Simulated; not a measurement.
in.yaml

```yaml
crystal:
  periodic: [false, false, false]
  atoms:
    - {symbol: Al, position_ang: [0.000000, 0.000000, 0.259056]}
    - {symbol: Al, position_ang: [0.000000, 0.000000, -2.101360]}
    - {symbol: H, position_ang: [0.000000, 0.000000, 1.842303]}
basis:
  gaussian: {orbitals: def2-SVPD}
magnetization: {spin_polarized: true, initial_magnetization: 1}
correlation: {method: bccd_t, electrons: valence}
accuracy: high
scf: {omitted_lower_state_checks: [cluster_reference]}
```

```sh
$ dft run in.yaml --threads 1 --pin off --events-out ev --progress --plain --max-ram 2393MiB
```

Problem. Roughly how long does this take on 1 thread of Arm Neoverse V1, shared host, and how much host memory?

Solution. 8 s wall and 0.24 GiB.

```
these checks for a lower state are left out or cut short: cluster_reference
903 factors; integrals over basis functions are off by at most 3.7e-9 eV
mean field evaluation 1: about -13174.2765 eV, gradient 5.8e0 eV
mean field evaluation 2: about -13174.2941 eV, gradient 5.8e0 eV
mean field evaluation 4: about -13174.9497 eV, gradient 7.3e-1 eV
mean field evaluation 8: about -13174.9799 eV, gradient 8.1e-2 eV
mean field evaluation 16: about -13174.9805 eV, gradient 1.6e-2 eV
mean field evaluation 32: about -13174.9805 eV, gradient 4.7e-8 eV
mean field evaluation 64: about -13174.9805 eV, gradient 9.8e-3 eV
mean field evaluation 96: about -13174.9805 eV, gradient 1.4e-3 eV
mean field evaluation 128: about -13174.9770 eV, gradient 3.0e-1 eV
mean field evaluation 160: about -13174.6171 eV, gradient 1.2e-7 eV
...
cycle  37  -3.31994454 eV  change    1.7e-8 eV  update   6.6e-8
cycle  38  -3.31994453 eV  change    6.5e-9 eV  update   4.4e-8
cycle  39  -3.31994452 eV  change    1.3e-8 eV  update   2.5e-8
cycle  40  -3.31994452 eV  change    4.1e-9 eV  update   1.3e-8
cycle  41  -3.31994452 eV  change   -2.9e-9 eV  update   9.1e-9
cycle  42  -3.31994452 eV  change   -4.1e-9 eV  update   5.9e-9
cycle  43  -3.31994453 eV  change   -2.7e-9 eV  update   3.4e-9
cycle  44  -3.31994453 eV  change  -4.0e-10 eV  update   2.3e-9
cycle  45  -3.31994453 eV  change  -3.4e-10 eV  update   1.5e-9
cycle  46  -3.31994453 eV  change  -2.3e-10 eV  update  7.6e-10
perturbative correction -0.12956298 eV, -0.0047613518 hartree
Total energy: -13178.63356967 eV, -484.3058508866 hartree
Checks for a lower state left out: cluster_reference
```
